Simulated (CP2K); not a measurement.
**CH5FSi (SMILES C[SiH2]F): GFN2-xTB**

What is the vertical electron affinity of CH5FSi at GFN2-xTB? 

The calculation is run with CP2K 2026.2.

8 further runs of the same task are left out: 4 that didn't finish, 4 set aside as unsound or not needed.

### Step 1. The molecule

CH5FSi has 8 atoms, charge 0, and is taken as a singlet. As SMILES, `C[SiH2]F`. Geometry: relaxed at PBE0-D4/def2-TZVP.

Bond lengths: C1–Si2 1.853 Å, Si2–F3 1.604 Å, C1–H4 1.092 Å, C1–H5 1.094 Å, C1–H6 1.092 Å, Si2–H7 1.485 Å, Si2–H8 1.485 Å. Some angles: C1–Si2–F3 109.4°, C1–Si2–H7 111.5°, C1–Si2–H8 111.5°, F3–Si2–H7 107.3°, F3–Si2–H8 107.3°, Si2–C1–H4 111.0°, Si2–C1–H5 110.1°, Si2–C1–H6 111.1°, H7–Si2–H8 109.7°, H4–C1–H5 108.1°.

### Step 2. A single-point energy at GFN2-xTB

File mol.inp:

```
&GLOBAL
   PROJECT mol
   RUN_TYPE ENERGY
   PRINT_LEVEL MEDIUM
&END GLOBAL

&FORCE_EVAL
   METHOD QS
   &DFT
      &QS
         METHOD XTB
         EPS_DEFAULT 1.0E-10
         &XTB
            GFN_TYPE TBLITE
            &TBLITE
               METHOD GFN2
            &END TBLITE
            CHECK_ATOMIC_CHARGES F
         &END XTB
      &END QS
      &POISSON
         PERIODIC NONE
         POISSON_SOLVER ANALYTIC
      &END POISSON
      &SCF
         SCF_GUESS ATOMIC
         EPS_SCF 1.0E-07
         MAX_SCF 150
         ADDED_MOS 2
         &DIAGONALIZATION
            ALGORITHM STANDARD
         &END DIAGONALIZATION
         &MIXING
            METHOD DIRECT_P_MIXING
            ALPHA 0.4
         &END MIXING
      &END SCF
      &PRINT
         &MOMENTS
            PERIODIC F
            REFERENCE COM
            MAX_MOMENT 1
         &END MOMENTS
         &MO ON
            ENERGIES T
            OCCUPATION_NUMBERS T
            NDIGITS 6
            &EACH
               QS_SCF 0
            &END EACH
            ADD_LAST NUMERIC
         &END MO
         &HIRSHFELD OFF
         &END HIRSHFELD
      &END PRINT
   &END DFT
   &SUBSYS
      &CELL
         ABC 13.5 13.7 13.4
         PERIODIC NONE
      &END CELL
      &COORD
         SCALED T
         C    0.44657037   0.56209854   0.45456716
         Si   0.51840741   0.46412044   0.51667164
         F    0.62937778   0.46356569   0.47383582
         H    0.44353333   0.55058029   0.37396269
         H    0.37062222   0.56304015   0.48296269
         H    0.47947407   0.63363139   0.46864179
         H    0.52509630   0.48026642   0.62603731
         H    0.47528889   0.36636861   0.49658209
      &END COORD
   &END SUBSYS
&END FORCE_EVAL
```

Started as:

```
OMP_NUM_THREADS=1 cp2k.psmp -i mol.inp -o mol.out
```

Standard output:

```text
CP2K| version string:                                       CP2K version 2026.2
[...]
 GLOBAL| Method name                                                        CP2K
[...]
 GLOBAL| Run type                                                         ENERGY
[...]
                             - Atoms:                                          8
[...]
                             - Spherical basis functions:                     22
[...]
 Number of electrons:                                                         20
[...]
  *** SCF run converged in    17 steps ***
[...]
  Fermi energy:                                                -0.20742321520877
[...]
 TB_DIPOLE| Moment [Debye]         -1.33730515      -0.00270394       0.52126556
 TB_DIPOLE| Derivative [a.u.]       0.00000000       0.00000000       0.00000000
[...]
 ENERGY| Total FORCE_EVAL ( QS ) energy [hartree]            -11.210691283752878
[...]
```

It took 0.28 s on 1 thread of Arm Neoverse V1, shared host.

### Step 3. The doublet anion

mol.inp, as its differences from that of step 2:

```diff
@@ -1,3 +1,3 @@
 &GLOBAL
-   PROJECT mol
+   PROJECT_NAME mol
    RUN_TYPE ENERGY
@@ -7,4 +7,7 @@
 &FORCE_EVAL
-   METHOD QS
+   METHOD Quickstep
    &DFT
+      CHARGE -1
+      MULTIPLICITY 2
+      UKS T
       &QS
@@ -24,2 +27,3 @@
       &END POISSON
+      # self-consistent field
       &SCF
@@ -37,2 +41,3 @@
       &END SCF
+      # extra output
       &PRINT
@@ -56,2 +61,3 @@
    &END DFT
+   # structure
    &SUBSYS
```

Started as:

```
OMP_NUM_THREADS=1 cp2k.psmp -i mol.inp -o mol.out
```

Standard output:

```text
CP2K| version string:                                       CP2K version 2026.2
[...]
 GLOBAL| Method name                                                        CP2K
[...]
 GLOBAL| Run type                                                         ENERGY
[...]
                             - Atoms:                                          8
[...]
                             - Spherical basis functions:                     22
[...]
 Number of electrons:                                                         11
[...]
  *** SCF run converged in    17 steps ***
[...]
  Fermi energy:                                                 0.09285348097079
[...]
 TB_DIPOLE| Moment [Debye]          0.86293666      -0.22826930      -0.12820994
 TB_DIPOLE| Derivative [a.u.]       0.00000000       0.00000000       0.00000000
[...]
 ENERGY| Total FORCE_EVAL ( QS ) energy [hartree]            -11.258237522430068
[...]
```

Wall time 0.3 s (1 thread of Arm Neoverse V1, shared host).

### Step 4. Summary of results

At GFN2-xTB:

```
                                                 quantity         value
                             singlet CH5FSi: total energy  -11.21069 Eh
singlet CH5FSi: dipole moment (from atomic charges alone)        1.44 D
                              singlet CH5FSi: HOMO energy     -11.36 eV
                              singlet CH5FSi: LUMO energy      -4.75 eV
                            singlet CH5FSi: HOMO–LUMO gap       6.61 eV
                              doublet anion: total energy  -11.25824 Eh
        doublet anion: HOMO energy (highest over α and β)       2.18 eV
         doublet anion: LUMO energy (lowest over α and β)       2.88 eV
        vertical electron affinity (to the doublet anion)      1.294 eV
```

At fixed nuclei the extra electron is bound by 1.29 eV (30 kcal/mol). A minimal valence basis can't be trusted even for the sign of an electron affinity. No empirical shift is applied, and without it xTB methods put this difference several eV too high. The dipole (singlet CH5FSi) comes from point charges on the atoms alone, without atomic dipoles, so it is partial. The HOMO (doublet anion) lies at positive energy, 2.18 eV: the electron is unbound at this level or held by a compact basis; values depend on the basis.
